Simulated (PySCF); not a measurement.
## Shifts of the heteroatoms

Structure with atom numbers: `[F:1][CH:2]1[CH2:3][CH2:4]1`; H(Xn) means a hydrogen on atom n. Ha(C3), Ha(C4) are cis to F1 on the ring; Hb(C3), Hb(C4) are trans to F1 on the ring.

PySCF calculation with geometry: PBE0-D3(BJ)/def2-TZVP, B3LYP/pcJ-2 coupling constants and B97-2/pcSseg-2 with gauge-including orbitals; non-relativistic Hamiltonian, in vacuum, one computed conformer, rapidly exchanging positions averaged.

Question: Where does ¹⁹F resonate?

Answer: 
```
atoms                environment  σ (ppm)  δ (ppm)
   F1  fluorine on an sp3 carbon    407.9   -214.2
```

Shieldings were converted by a linear fit to measured shifts: ¹⁹F: δ = 163.32 − 0.949σ +9.6 on sp3 carbon (rms 4.2 ppm, 161 shifts, 5.7 ppm with the 8 outliers that the fit left out vs CFCl3, solution or neat liquid). A few per cent of atoms miss by over 2 rms, more outside the fitted compound classes. Couplings are scaled by factors fitted to measured values: ³J(H,H) × 0.89 (rms 0.5 Hz), ²J(H,H) × 0.91 (rms 0.8 Hz), ¹J(C,F) × 0.78 (rms 5.7 Hz), ²J(C,F) × 1.03 (rms 1.6 Hz, 5.1 with 1 outliers); all others are unscaled and can be 10–30 % off.

Couplings (the largest are listed; each averaged over equivalent pairs): ¹J(F1,C2) = -222.7 Hz, ²J(F1,H(C2)) = 72.3 Hz, ²J(F1,C3) = 8.9 Hz, ³J(F1,Ha(C3)) = 22.2 Hz, ³J(F1,Hb(C3)) = 8.7 Hz.

On a 400 MHz spectrometer ¹⁹F resonates near 376.4 MHz, so 1 ppm is 376.4 Hz.

Wall-clock times with 9 atoms in the input: B97-2/pcSseg-2 NMR shielding, 14 s; B3LYP/pcJ-2 indirect spin-spin coupling, 50 s. They ran on one thread of Arm Neoverse V1. This isn't a like-for-like benchmark. The hosts were shared with other jobs.
